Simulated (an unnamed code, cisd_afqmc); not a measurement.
System: C$_{2}$H$_{4}$O$_{2}$, charge 0, singlet. C2H4O2 (SMILES CC(=O)O).
B3LYP-D3(BJ)/def2-TZVP minimum from the unnamed code:
```xyz
8

C     -0.0002     0.1555     0.0020
O      0.1796     1.3444     0.0215
O     -1.2408    -0.3915    -0.0081
H     -1.8728     0.3444     0.0037
C      1.0672    -0.8999    -0.0128
H      2.0452    -0.4283    -0.0186
H      0.9651    -1.5397     0.8649
H      0.9497    -1.5333    -0.8929
```

Atomisation energy term by term, kcal/mol (programs: unnamed code, cisd_afqmc). Open shells are spin-unrestricted; no spin-orbit coupling. Cores are frozen in correlated methods. Rows without X2C or -DK are non-relativistic. AFQMC/CISD: phaseless, guided by CISD from CCSD amplitudes; bars are statistical, one sigma. Outlying blocks are dropped, and bars are widened where a walk drifts. Over all cases where full CI ran beside it in this data, AFQMC minus full CI had a median of +0.1 mEh and passed +0.4 mEh in a tenth of the cases. CBS(X,Y): correlation extrapolated as X^-3, Hartree-Fock from the larger set. A bracket is a step between two methods taken in the basis named. '+ core + X2C': CCSD(T) terms for core correlation (cc-pwCVTZ) and scalar relativity (cc-pVTZ-DK). For partners of very few electrons the exact lower level stands in for a higher one.

```json
[
 {"term": "Hartree-Fock", "basis": "cc-pVQZ", "kcal/mol": "563.94"},
 {"term": "CCSD correlation", "basis": "CBS(cc-pVTZ,cc-pVQZ)", "kcal/mol": "221.21"},
 {"term": "(T)", "basis": "CBS(cc-pVTZ,cc-pVQZ)", "kcal/mol": "16.45"},
 {"term": "CCSDT(Q) - CCSD(T)", "basis": "cc-pVDZ", "kcal/mol": "0.93"},
 {"term": "core correlation", "basis": "cc-pwCVTZ", "kcal/mol": "2.92"},
 {"term": "scalar relativity", "basis": "X2C, cc-pVTZ-DK", "kcal/mol": "-0.79"},
 {"term": "minus zero-point energy", "basis": "B3LYP-D3(BJ)/def2-TZVP, harmonic", "kcal/mol": "-38.62"},
 {"term": "sum: D0", "basis": "", "kcal/mol": "766.0"}
]
```

The step beyond CCSD(T) by other levels: AFQMC/CISD in cc-pVTZ 0.45 ± 0.26 kcal/mol.
